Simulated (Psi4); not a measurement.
# HOF (hypofluorous acid) at M06-2X/cc-pVTZ (sweep point 6)

Aim: the vertical ionisation energy of HOF (hypofluorous acid) at M06-2X/cc-pVTZ (sweep point 6), from 2 runs. Input form: a Python script.

The calculation is run with Psi4 1.11.

4 further runs of the same task are left out: 4 set aside as unsound or not needed.

**1. Starting point**

HOF: 3 atoms, total charge 0, spin state singlet. SMILES: `OF`. The coordinates come from a PBE0-D4/def2-TZVP relaxation.

Bond lengths: O1–F2 1.406 Å, O1–H3 0.969 Å. Angles: F2–O1–H3 99.1°.

**2. The energy at M06-2X/cc-pVTZ (sweep point 6)**

job.py

```python
import psi4

psi4.set_memory('1600 MB')
psi4.set_num_threads(1)
psi4.core.set_output_file('fho.out', False)

geom = psi4.geometry("""
0 1
O      0.430590    -0.210340     0.216330
F     -0.221910     1.014620    -0.010980
H     -0.208690    -0.804280    -0.205350
symmetry c1
""")

psi4.set_options({
    'basis': 'cc-pVTZ',
    'puream': True,
    'scf_type': 'pk',
    'dft_radial_points': 99,
    'dft_spherical_points': 590,
    'd_convergence': 1e-08,
    'e_convergence': 1e-08,
})

e = psi4.energy("m06-2x", molecule=geom)
print(f'total energy {e:.8f} hartree = {e * 27.211386:.5f} eV')
```

Command:

```bash
$ python job.py
```

fho.out:

```text
[...]
  Running in c1 symmetry.
[...]
  Nuclear repulsion =   34.062701107921029
[...]
  Multiplicity = 1
[...]
  Nalpha       = 9
  Nbeta        = 9
[...]
    Number of basis functions: 74
[...]
   @RKS iter   1:  -175.51001745393273   -4.56327e-01   4.12474e-03 DIIS/ADIIS
[...]
   @RKS iter  11:  -175.54015547680333   -3.38218e-12   4.34766e-09 DIIS
[...]
    Orbital Energies [Eh]
    ---------------------
    Doubly Occupied:
       1A    -25.287976     2A    -19.735985     3A     -1.407686
       4A     -1.100081     5A     -0.659023     6A     -0.593375
       7A     -0.585637     8A     -0.479450     9A     -0.411846
[...]
  @RKS Final Energy:  -175.54015547680333
   => Energetics <=
    Nuclear Repulsion Energy =             34.0627011079210291
    One-Electron Energy =                -311.0358203345133461
    Two-Electron Energy =                 110.6930315744644560
    DFT Exchange-Correlation Energy =      -9.2600678246754740
    Empirical Dispersion Energy =           0.0000000000000000
    VV10 Nonlocal Energy =                  0.0000000000000000
    Total Energy =                       -175.5401554768033350
[...]
 Multipole Moments:
 ------------------------------------------------------------------------------------
     Multipole            Electronic (a.u.)      Nuclear  (a.u.)        Total (a.u.)
 ------------------------------------------------------------------------------------
 L = 1.  Multiply by 2.5417464519 to convert [e a0] to [Debye]
 Dipole X            :         -0.3582846           -0.0741923           -0.4324768
 Dipole Y            :          1.0667587           -1.7197104           -0.6529517
 Dipole Z            :         -0.0000000            0.0000000           -0.0000000
 Magnitude           :                                                    0.7831872
[...]
```

On the terminal:

```text
total energy -175.54015548 hartree = -4776.69093 eV
```

It took 14 s on 1 thread of Intel Xeon at 2.70GHz, shared host; peak memory 1.1 GiB.

**3. The doublet cation**

fho.py

```python
import psi4

psi4.set_memory('1600 MB')
psi4.set_num_threads(1)
psi4.set_output_file('psi4.out', False)

geom = psi4.geometry("""
1 2
O      0.430590    -0.210340     0.216330
F     -0.221910     1.014620    -0.010980
H     -0.208690    -0.804280    -0.205350
symmetry c1
""")

psi4.set_options({
    'reference': 'uks',
    'puream': True,
    'scf_type': 'pk',
    'dft_radial_points': 99,
    'dft_spherical_points': 590,
    'd_convergence': 1e-08,
    'e_convergence': 1e-08,
    'maxiter': 100,
})

E, wfn = psi4.energy("m06-2x/cc-pVTZ", molecule=geom, return_wfn=True)
print(f'm06-2x/cc-pVTZ energy: {E:.10f} Eh')
```

Command:

```bash
$ python fho.py
```

psi4.out:

```text
[...]
  Running in c1 symmetry.
[...]
  Nuclear repulsion =   34.062701107921029
[...]
  Multiplicity = 2
[...]
  Nalpha       = 9
  Nbeta        = 8
[...]
    Number of basis functions: 74
[...]
   @UKS iter   1:  -175.00401287190522    4.96772e-02   4.99318e-03 ADIIS/DIIS
[...]
   @UKS iter  15:  -175.05712205282217   -1.53477e-12   7.15013e-09 DIIS
[...]
   @S^2 Observed:                7.566936984E-01
[...]
    Orbital Energies [Eh]
    ---------------------
    Alpha Occupied:
       1A    -25.752375     2A    -20.270959     3A     -1.856452
       4A     -1.573267     5A     -1.101154     6A     -1.053888
       7A     -1.032156     8A     -0.912515     9A     -0.909062
    Alpha Virtual:
      10A     -0.407450    11A     -0.231071    12A      0.086111
      13A      0.236482    14A      0.236945    15A      0.237747
      16A      0.356397    17A      0.399250    18A      0.496164
      19A      0.499443    20A      0.576788    21A      0.641746
      22A      0.909176    23A      0.994122    24A      1.133096
      25A      1.249105    26A      1.356596    27A      1.481130
[...]
  @UKS Final Energy:  -175.05712205282217
   => Energetics <=
    Nuclear Repulsion Energy =             34.0627011079210291
    One-Electron Energy =                -303.0785698057740660
    Two-Electron Energy =                 102.9847827815663095
    DFT Exchange-Correlation Energy =      -9.0260361365354598
    Empirical Dispersion Energy =           0.0000000000000000
    VV10 Nonlocal Energy =                  0.0000000000000000
    Total Energy =                       -175.0571220528221659
[...]
 Multipole Moments:
 ------------------------------------------------------------------------------------
     Multipole            Electronic (a.u.)      Nuclear  (a.u.)        Total (a.u.)
 ------------------------------------------------------------------------------------
 L = 1.  Multiply by 2.5417464519 to convert [e a0] to [Debye]
 Dipole X            :         -0.2259884           -0.0741923           -0.3001807
 Dipole Y            :          0.5125657           -1.7197104           -1.2071447
 Dipole Z            :         -0.0000000            0.0000000           -0.0000000
 Magnitude           :                                                    1.2439078
[...]
```

The script printed:

```text
m06-2x/cc-pVTZ energy: -175.0571220528 Eh
```

Wall time 25 s (1 thread of Intel Xeon at 2.70GHz, shared host); peak memory 1.1 GiB.

**4. Summary of results**

At M06-2X/cc-pVTZ (sweep point 6):

| quantity | value |
| --- | --- |
| singlet HOF: total energy | -175.54016 Eh |
| singlet HOF: dipole moment | 1.99 D |
| singlet HOF: HOMO energy | -11.21 eV |
| singlet HOF: LUMO energy | 0.73 eV |
| singlet HOF: HOMO–LUMO gap | 11.94 eV |
| doublet cation: total energy | -175.05712 Eh |
| doublet cation: HOMO energy (highest over α and β) | -24.34 eV |
| doublet cation: LUMO energy (lowest over α and β) | -15.22 eV |
| doublet cation: ⟨S²⟩ | 0.757 |
| vertical ionisation energy (to the doublet cation) | 13.144 eV |

**Reading.** The vertical ionisation energy comes to 13.14 eV (1268 kJ/mol). The negative HOMO energy of the first species, 11.21 eV, lies 1.94 eV below that difference.
